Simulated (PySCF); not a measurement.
C4H6, SMILES C1[C@H]2C[C@@H]12, point group C2v.

Force field and properties: PBE0/pcSseg-1 (PySCF, grid level 2). Vibrational terms come from second-order perturbation theory with semi-diagonal cubic constants, by steps of ±0.6 along the normal coordinates of each isotopologue. The parent has the commonest isotopes.

Equilibrium geometry (Å):

```tsv
atom	x	y	z
C1	-1.1205	0.0927	-0.3145
C2	-0.1304	-0.3332	0.7154
C3	1.0565	-0.4761	-0.1753
C4	0.2136	0.7523	-0.2275
H5	-1.3360	-0.5720	-1.1582
H6	-1.9803	0.6668	0.0328
H7	-0.1982	-0.3284	1.7963
H8	2.0386	-0.3833	0.2899
H9	1.0200	-1.1876	-1.0075
H10	0.4722	1.7874	-0.0414
```

Give the equilibrium and ground-state rotational constants (MHz) of parent; ²H at 6; ¹³C at 2.


```
 species     Ae      Be      Ce     A0      B0      C0  Δ0 (u Å²)  harmonic ZPE (cm⁻¹)
  parent  17491  9390.4  8491.1  17322  9309.9  8414.7    -23.401                19037
 ²H at 6  17468  8692.3    7921  17298  8619.3    7851    -23.478                18323
¹³C at 2  17113  9374.4  8413.7  16948  9294.4  8338.7    -23.587                18994
```

Δ0 = Ic − Ia − Ib from the ground-state constants.

How is the parent's vibrational correction B0 − Be made up?


```json
{"axis": "a", "harmonic": "35.6", "Coriolis": "-21", "cubic": "-184", "total (MHz)": "-169"}
{"axis": "b", "harmonic": "13.4", "Coriolis": "-6.09", "cubic": "-87.9", "total (MHz)": "-80.5"}
{"axis": "c", "harmonic": "10.3", "Coriolis": "-2.75", "cubic": "-83.9", "total (MHz)": "-76.3"}
```

And its quartic centrifugal distortion constants from the harmonic force field?

Asymmetric top, A reduction, Ir representation: ΔJ = 3.72 kHz, ΔJK = -2.04 kHz, ΔK = 17.5 kHz, δJ = 0.0338 kHz, δK = 5.54 kHz.

Time and hardware: the PySCF run behind this (10 atoms in its input) took 22 min on one thread of Intel Xeon Platinum 8488C, with a peak memory of 0.55 GiB. The host was shared with other jobs, which can slow a run.
